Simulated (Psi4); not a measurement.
# UHF/aug-cc-pVDZ run of AlSiH4O (SMILES [AlH][O][SiH3])

Aim: the vertical ionisation energy of AlSiH4O at UHF/aug-cc-pVDZ, from 2 runs. 

The results are computed with Psi4 1.11.

1 further run of the same task is left out (set aside as unsound or not needed).

### Step 1. The molecule

AlSiH4O: 7 atoms, total charge 0, spin state doublet. As SMILES, `[AlH][O][SiH3]`. Geometry: relaxed at PBE0-D4/def2-TZVP. This is one conformer, not always the lowest.

Bond lengths: Al1–O2 1.689 Å, O2–Si3 1.627 Å, Al1–H4 1.609 Å, Si3–H5 1.487 Å, Si3–H6 1.487 Å, Si3–H7 1.488 Å. Angles: Al1–O2–Si3 169.6°, O2–Al1–H4 116.0°, O2–Si3–H5 110.0°, O2–Si3–H6 110.2°, O2–Si3–H7 110.3°, H5–Si3–H6 108.8°, H5–Si3–H7 108.7°, H6–Si3–H7 108.8°.

### Step 2. Energy and forces at UHF/aug-cc-pVDZ

File calc.dat:

```
memory 1600 MB

molecule geom {
  0 2
  Al    -3.10614283    -2.84158117    -0.38002392
  O     -0.76155963    -0.69655305    -0.08938405
  Si     1.64576248     1.07223060     0.63457003
  H     -4.87568237    -2.55642150    -2.83496713
  H      2.27598614     2.76580316    -1.51688316
  H      1.04860903     2.64788425     2.88410001
  H      3.88867842    -0.52005263     1.21603876
  units bohr
  symmetry c1
  no_reorient
  no_com
}

set {
  basis aug-cc-pVDZ
  reference uhf
  puream true
  e_convergence 1e-09
  d_convergence 1e-08
  scf_type pk
  maxiter 200
}

gradient('scf')
```

Command:

```bash
psi4 -n 1 calc.dat calc.out
```

calc.out:

```text
[...]
  Running in c1 symmetry.
[...]
  Nuclear repulsion =  131.662824395596743
[...]
  Multiplicity = 2
[...]
  Nalpha       = 20
  Nbeta        = 19
[...]
    Number of basis functions: 113
[...]
   @UHF iter   1:  -607.94959896540547   -8.77632e-01   4.92348e-03 DIIS/ADIIS
[...]
   @UHF iter  13:  -608.10198716463685   -2.95586e-12   3.77829e-09 DIIS
[...]
   @S^2 Observed:                7.572626095E-01
[...]
    Orbital Energies [Eh]
    ---------------------
    Alpha Occupied:
       1A    -68.808377     2A    -58.508459     3A    -20.547518
       4A     -6.150516     5A     -4.920547     6A     -4.258240
       7A     -4.256662     8A     -4.256608     9A     -3.235218
      10A     -3.232527    11A     -3.230307    12A     -1.313080
      13A     -0.750310    14A     -0.611362    15A     -0.559950
      16A     -0.551497    17A     -0.502241    18A     -0.452029
      19A     -0.449096    20A     -0.309506
    Alpha Virtual:
      21A      0.016578    22A      0.032244    23A      0.035396
      24A      0.038213    25A      0.059377    26A      0.070125
[...]
  @UHF Final Energy:  -608.10198716463685
   => Energetics <=
    Nuclear Repulsion Energy =            131.6628243955967434
    One-Electron Energy =               -1106.1425121901625062
    Two-Electron Energy =                 366.3777006299289383
    Total Energy =                       -608.1019871646367392
  UHF NO Occupations:
  HONO-2 :   18  A 1.9998115
  HONO-1 :   19  A 1.9966836
[...]
 Multipole Moments:
 ------------------------------------------------------------------------------------
     Multipole            Electronic (a.u.)      Nuclear  (a.u.)        Total (a.u.)
 ------------------------------------------------------------------------------------
 L = 1.  Multiply by 2.5417464519 to convert [e a0] to [Debye]
 Dipole X            :         20.9759855          -21.0940679           -0.1180824
 Dipole Y            :         24.9211191          -25.1645379           -0.2434188
 Dipole Z            :         -2.8332243            2.9768855            0.1436613
 Magnitude           :                                                    0.3063246
[...]
  -Total Gradient:
     Atom            X                  Y                   Z
    ------   -----------------  -----------------  -----------------
       1        0.009411244527     0.006527070769     0.003597426673
       2        0.005721816503     0.003138178651     0.002771719074
       3       -0.014465389291    -0.010701892136    -0.004182308463
       4       -0.000813774163     0.000839223799    -0.001986027583
       5        0.000085417948     0.000119651390    -0.000127735012
       6        0.000024492821     0.000028945871    -0.000029778802
       7        0.000036191657     0.000048821659    -0.000043295888
[...]
```

It took 55 s on 1 thread of Intel Xeon Platinum 8259CL at 2.50GHz (Skylake/Cascade Lake), shared host; peak memory 0.58 GiB.

### Step 3. The singlet cation

File job.inp:

```
memory 1.6 GB

molecule geom {
  1 1
  Al    -1.643700    -1.503700    -0.201100
  O     -0.403000    -0.368600    -0.047300
  Si     0.870900     0.567400     0.335800
  H     -2.580100    -1.352800    -1.500200
  H      1.204400     1.463600    -0.802700
  H      0.554900     1.401200     1.526200
  H      2.057800    -0.275200     0.643500
  symmetry c1
  no_reorient
  no_com
}

set puream true
set e_convergence 1e-09
set d_convergence 1e-08
set scf_type pk

gradient("hf/aug-cc-pVDZ")
print_variables()
```

Command:

```bash
psi4 -n 1 job.inp job.out
```

job.out:

```text
[...]
  Running in c1 symmetry.
[...]
  Nuclear repulsion =  131.662824239197874
[...]
  Multiplicity = 1
[...]
  Nalpha       = 19
  Nbeta        = 19
[...]
    Number of basis functions: 113
[...]
   @RHF iter   1:  -607.67091484086598   -5.98948e-01   4.70905e-03 ADIIS/DIIS
[...]
   @RHF iter  10:  -607.81457181732458   -4.83169e-11   7.75497e-09 DIIS
[...]
    Orbital Energies [Eh]
    ---------------------
    Doubly Occupied:
       1A    -68.953913     2A    -58.823759     3A    -20.763405
       4A     -6.297514     5A     -5.226588     6A     -4.405644
       7A     -4.402981     8A     -4.402961     9A     -3.540871
      10A     -3.539979    11A     -3.537874    12A     -1.517616
      13A     -0.935561    14A     -0.774258    15A     -0.747319
      16A     -0.747229    17A     -0.714630    18A     -0.596880
      19A     -0.595486
[...]
  @RHF Final Energy:  -607.81457181732458
   => Energetics <=
    Nuclear Repulsion Energy =            131.6628242391978745
    One-Electron Energy =               -1097.9058551359007652
    Two-Electron Energy =                 358.4284590793782854
    Total Energy =                       -607.8145718173245768
[...]
 Multipole Moments:
 ------------------------------------------------------------------------------------
     Multipole            Electronic (a.u.)      Nuclear  (a.u.)        Total (a.u.)
 ------------------------------------------------------------------------------------
 L = 1.  Multiply by 2.5417464519 to convert [e a0] to [Debye]
 Dipole X            :         18.0723349          -21.0940679           -3.0217330
 Dipole Y            :         21.8834877          -25.1645379           -3.2810503
 Dipole Z            :         -2.7554040            2.9768856            0.2214816
 Magnitude           :                                                    4.4660067
[...]
  -Total Gradient:
     Atom            X                  Y                   Z
    ------   -----------------  -----------------  -----------------
       1       -0.022436916203    -0.050121751441     0.031874152136
       2        0.060595164382     0.060801839729     0.000506155809
       3       -0.054725246051    -0.040142021487    -0.017274456128
       4        0.002360339966     0.018279200775    -0.018677021112
       5        0.005297433484     0.004538123357     0.000525175354
       6        0.003855936324     0.003975421560     0.001887459894
       7        0.005053288103     0.002669187508     0.001158534048
[...]
```

It took 56 s on 1 thread of Intel Xeon Platinum 8259CL at 2.50GHz (Skylake/Cascade Lake), shared host; peak memory 0.58 GiB.

### Step 4. Outcome

Level: UHF/aug-cc-pVDZ.

| quantity | value |
| --- | --- |
| doublet AlSiH4O: total energy | -608.10199 Eh |
| doublet AlSiH4O: dipole moment | 0.78 D |
| doublet AlSiH4O: HOMO energy (highest over α and β) | -8.42 eV |
| doublet AlSiH4O: LUMO energy (lowest over α and β) | 0.45 eV |
| doublet AlSiH4O: ⟨S²⟩ | 0.757 |
| doublet AlSiH4O: largest force on an atom | 0.950 eV/Å |
| singlet cation: total energy | -607.81457 Eh |
| singlet cation: HOMO energy | -16.20 eV |
| singlet cation: LUMO energy | -7.19 eV |
| singlet cation: HOMO–LUMO gap | 9.01 eV |
| singlet cation: largest force on an atom | 4.414 eV/Å |
| vertical ionisation energy (to the singlet cation) | 7.821 eV |

What this shows: Removing an electron at fixed nuclei costs 7.82 eV (180 kcal/mol). The largest force (doublet AlSiH4O) is 0.95 eV/Å: the shape isn't a stationary point for this species at this level. Only the singlet of the ionised species was computed; a triplet could lie lower.
